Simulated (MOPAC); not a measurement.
**C2H5O (SMILES CC[O]): PM6-D3H4X (COSMO hexane)**

What is the adiabatic doublet–quartet gap of C2H5O at PM6-D3H4X (COSMO hexane)? The job is set up through an ASE script.

The results are computed with MOPAC 23.2.5.

6 further runs of the same task are left out: 6 set aside as unsound or not needed.

**1. The structure to begin with**

The species is C2H5O (8 atoms), meant as a doublet with charge 0. SMILES: `CC[O]`. Geometry: relaxed at PBE0-D4/def2-TZVP. The run starts from this shape.

Bond lengths: C1–C2 1.515 Å, C2–O3 1.356 Å, C1–H4 1.093 Å, C1–H5 1.092 Å, C1–H6 1.092 Å, C2–H7 1.108 Å, C2–H8 1.108 Å. Some angles: C1–C2–O3 115.9°, C1–C2–H7 111.7°, C1–C2–H8 111.7°, O3–C2–H7 107.2°, O3–C2–H8 107.0°, C2–C1–H4 110.8°, C2–C1–H5 110.5°, C2–C1–H6 110.5°, H7–C2–H8 102.4°, H4–C1–H5 108.4°.

**2. An optimisation with harmonic vibrations at PM6-D3H4X (COSMO hexane)**

Contents of mol.xyz:

```xyz
8

C     -0.448800     0.594100    -0.264500
C      0.392800    -0.560600     0.239800
O      1.676500    -0.263400     0.560000
H     -1.464700     0.263300    -0.495200
H     -0.010900     1.018500    -1.170000
H     -0.505800     1.382200     0.488700
H      0.422200    -1.394700    -0.489000
H     -0.061300    -1.039300     1.130100
```

Contents of calc.py:

```python
from ase.calculators.mopac import MOPAC
from ase.vibrations import Vibrations
from ase.optimize import BFGS
from ase.io import read

molecule = read("mol.xyz")
pm = MOPAC(label="job", method="PM6-D3H4X", task="1SCF GRADIENTS EPS=1.88 AUX(PRECISION=6) THREADS=1 UHF DOUBLET")
molecule.calc = pm
opt = BFGS(molecule, trajectory="opt.traj")
done = opt.run(fmax=0.05, steps=80)
print("converged:", done)
e = molecule.get_potential_energy()
print("energy / eV: %.6f" % e)
print("forces (eV/A):")
for sym, f in zip(molecule.get_chemical_symbols(), molecule.get_forces()):
    print(f"{sym:2s} {f[0]:10.5f} {f[1]:10.5f} {f[2]:10.5f}")
print("dipole (e A):", molecule.get_dipole_moment().round(4))
print("final positions (A):")
for atom in molecule:
    print(f"{atom.symbol:2s} {atom.x:11.6f} {atom.y:11.6f} {atom.z:11.6f}")
vib = Vibrations(molecule, name="vib", delta=0.01)
vib.run()
vib.summary()
```

Started as:

```console
$ export ASE_MOPAC_COMMAND="mopac PREFIX.mop > /dev/null 2>&1"
$ python calc.py
```

The program printed:

```text
Step          Energy          fmax
BFGS:    0        -0.033863        0.824664
BFGS:    1        -0.066156        0.525708
BFGS:    2        -0.087910        0.248152
BFGS:    3        -0.090379        0.187823
BFGS:    4        -0.094536        0.103901
BFGS:    5        -0.095656        0.068767
BFGS:    6        -0.096161        0.066976
BFGS:    7        -0.096362        0.060359
BFGS:    8        -0.096616        0.034763
converged: True
energy / eV: -0.096616
forces (eV/A):
C    -0.01701    0.01584   -0.00861
C     0.00870   -0.02146    0.00833
O     0.02713    0.02146    0.00341
H    -0.02983    0.01233   -0.01111
H     0.01654   -0.01179   -0.01764
H     0.00380   -0.00139    0.02640
H    -0.00293   -0.00920   -0.00679
H    -0.00641   -0.00580    0.00601
dipole (e A): [-0.4866 -0.1728 -0.1072]
final positions (A):
C    -0.454913    0.594579   -0.266400
C     0.378897   -0.579772    0.239968
O     1.659545   -0.258900    0.553658
H    -1.487269    0.258535   -0.500792
H     0.008514    1.025000   -1.182782
H    -0.495285    1.395574    0.506006
H     0.450799   -1.404992   -0.530291
H    -0.060287   -1.029925    1.180535
---------------------
  #    meV     cm^-1
---------------------
  0    6.2i     49.7i
  1    4.0i     32.6i
  2    3.1i     25.4i
  3    0.2i      1.7i
  4    0.3       2.5
  5    0.8       6.2
  6    9.4      76.1
  7   51.7     417.4
  8   53.3     429.9
  9  109.9     886.8
 10  120.2     969.1
 11  135.0    1088.5
 12  136.0    1096.6
 13  142.7    1151.4
 14  147.9    1193.1
 15  159.8    1289.0
 16  165.0    1331.0
 17  166.2    1340.6
 18  171.7    1384.9
 19  314.3    2535.4
 20  330.7    2667.7
 21  331.2    2671.2
 22  333.3    2688.1
 23  354.3    2857.2
---------------------
Zero-point energy: 1.617 eV
```

The calculator wrote job.mop:

```
PM6-D3H4X 1SCF GRADIENTS EPS=1.88 AUX(PRECISION=6) THREADS=1 UHF DOUBLET DISP RELSCF=0.0001 
Title: ASE calculation

 C  -0.454913108295388 1 0.5945786073091874 1 -0.2664004668391677 1
 C  0.37889675108687076 1 -0.579771624056582 1 0.23996776354233323 1
 O  1.6595446559604192 1 -0.2589000476333701 1 0.5536576000505549 1
 H  -1.4872688548705366 1 0.25853509592841306 1 -0.5007922099926045 1
 H  0.00851392698473214 1 1.025000187496219 1 -1.1827821880245017 1
 H  -0.49528481897319054 1 1.3955743274139978 1 0.5060056404335059 1
 H  0.4507985864676123 1 -1.4049915786267169 1 -0.5302912978729256 1
 H  -0.06028714021995808 1 -1.0299249647689979 1 1.1905351567289268 1
```

Wall time 3.9 s (1 thread of Intel Xeon 6975P-C (Granite Rapids), shared host).

**3. The quartet**

Contents of run.py:

```python
from ase.calculators.mopac import MOPAC
from ase.vibrations import Vibrations
from ase.optimize import BFGS
from ase import Atoms

mol = Atoms(
    ['C', 'C', 'O', 'H', 'H', 'H', 'H', 'H'],
    positions=[
        [-0.448800, 0.594100, -0.264500],
        [0.392800, -0.560600, 0.239800],
        [1.676500, -0.263400, 0.560000],
        [-1.464700, 0.263300, -0.495200],
        [-0.010900, 1.018500, -1.170000],
        [-0.505800, 1.382200, 0.488700],
        [0.422200, -1.394700, -0.489000],
        [-0.061300, -1.039300, 1.130100],
    ],
)
calc = MOPAC(label="job", method="PM6-D3H4X", task="1SCF GRADIENTS EPS=1.88 THREADS=1 AUX(PRECISION=6) UHF QUARTET")
mol.calc = calc
opt = BFGS(mol, trajectory="opt.traj")
done = opt.run(fmax=0.05, steps=80)
print("converged:", done)
epot = mol.get_potential_energy()
print("energy / eV: %.6f" % epot)
print("forces (eV/A):")
for sym, f in zip(mol.get_chemical_symbols(), mol.get_forces()):
    print(f"{sym:2s} {f[0]:10.5f} {f[1]:10.5f} {f[2]:10.5f}")
print("heat of formation (kcal/mol): %.4f" % (calc.get_final_heat_of_formation() / 0.0433641153))
print("final positions (A):")
for atom in mol:
    print(f"{atom.symbol:2s} {atom.x:11.6f} {atom.y:11.6f} {atom.z:11.6f}")
vib = Vibrations(mol, name="vib", delta=0.01)
vib.run()
vib.summary()
```

Started as:

```console
$ export ASE_MOPAC_COMMAND="mopac PREFIX.mop > /dev/null 2>&1"
$ python run.py
```

The program printed:

```text
Step          Energy          fmax
BFGS:    0         3.440296        4.326037
BFGS:    1         3.145917        1.159902
BFGS:    2         3.093010        0.417917
BFGS:    3         3.074832        0.228319
BFGS:    4         3.070665        0.177329
BFGS:    5         3.066559        0.186588
BFGS:    6         3.063103        0.160475
BFGS:    7         3.060957        0.105645
BFGS:    8         3.060063        0.073481
BFGS:    9         3.059353        0.066725
BFGS:   10         3.058762        0.071774
BFGS:   11         3.058257        0.064359
BFGS:   12         3.057988        0.049018
converged: True
energy / eV: 3.057988
forces (eV/A):
C     0.01671   -0.01521    0.00820
C     0.03423   -0.02211    0.01524
O    -0.00546    0.04723   -0.01193
H     0.00668    0.02182   -0.00243
H    -0.01069    0.02140    0.01243
H     0.00007    0.01379   -0.02366
H    -0.01723   -0.03559   -0.00927
H    -0.02431   -0.03133    0.01143
heat of formation (kcal/mol): 70.5189
final positions (A):
C    -0.464229    0.585584   -0.267175
C     0.288777   -0.622558    0.222873
O     1.744498   -0.208590    0.567580
H    -1.511515    0.295432   -0.516068
H     0.025196    0.994047   -1.179428
H    -0.483063    1.368156    0.523934
H     0.456920   -1.393658   -0.532852
H    -0.056584   -1.018312    1.181036
---------------------
  #    meV     cm^-1
---------------------
  0    6.5i     52.8i
  1    2.1i     17.0i
  2    0.7i      5.5i
  3    0.2i      1.5i
  4    0.8       6.7
  5    2.8      22.9
  6   15.6     125.6
  7   28.9     233.0
  8   70.9     571.5
  9   74.1     597.5
 10  109.9     886.2
 11  117.6     948.6
 12  133.5    1077.0
 13  135.6    1094.0
 14  146.0    1177.5
 15  162.0    1306.5
 16  168.3    1357.5
 17  168.4    1358.3
 18  172.2    1388.7
 19  330.1    2662.8
 20  330.4    2664.5
 21  333.3    2688.4
 22  346.9    2797.7
 23  352.8    2845.6
---------------------
Zero-point energy: 1.600 eV
```

The calculator wrote job.mop:

```
PM6-D3H4X 1SCF GRADIENTS EPS=1.88 THREADS=1 AUX(PRECISION=6) UHF QUARTET DISP RELSCF=0.0001 
Title: ASE calculation

 C  -0.46422930507541016 1 0.585583502752481 1 -0.26717481047620945 1
 C  0.2887769220265783 1 -0.6225580496564622 1 0.22287276039964618 1
 O  1.7444979557528622 1 -0.20858981604636417 1 0.5675803981318238 1
 H  -1.5115154361322312 1 0.29543234328867085 1 -0.5160681940676577 1
 H  0.025196219176228433 1 0.9940469019833318 1 -1.1794282926292898 1
 H  -0.48306271429752634 1 1.3681555049519925 1 0.5239338299908 1
 H  0.4569200554040828 1 -1.393658254544525 1 -0.5328518302687063 1
 H  -0.056583697899165106 1 -1.018312131158594 1 1.1910361467336341 1
```

Wall time 2.3 s (1 thread of Intel Xeon 6975P-C (Granite Rapids), shared host).

**4. What came out**

Level: PM6-D3H4X (COSMO hexane).

| quantity | value |
| --- | --- |
| doublet: heat of formation | -2.2 kcal/mol |
| quartet: heat of formation | 70.5 kcal/mol |
| adiabatic energy of the quartet above the doublet (no zero-point term) | 3.155 eV |

**Reading.** The adiabatic energy of the quartet above the doublet (no zero-point term) is 3.15 eV (304 kJ/mol).
